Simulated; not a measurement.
Species: C3H6, SMILES `C1CC1` (charge 0, multiplicity 1).

**Question.** Give a relaxed geometry from PBE0-D3(BJ)/def2-TZVP.

**Answer.** Cyclopropane is a rigid ring with a single conformer; this is the end point of the relaxation.
Z-matrix (Å, degrees):
```
C
H 1 1.0828
H 1 1.0828 2 114.30
C 1 1.4969 2 118.02 3 -145.50
H 4 1.0828 1 118.02 2 0.00
H 4 1.0828 5 114.30 1 -145.50
C 4 1.4970 5 118.02 6 -145.50
H 7 1.0828 4 118.02 5 0.00
H 7 1.0828 8 114.30 1 145.50
```
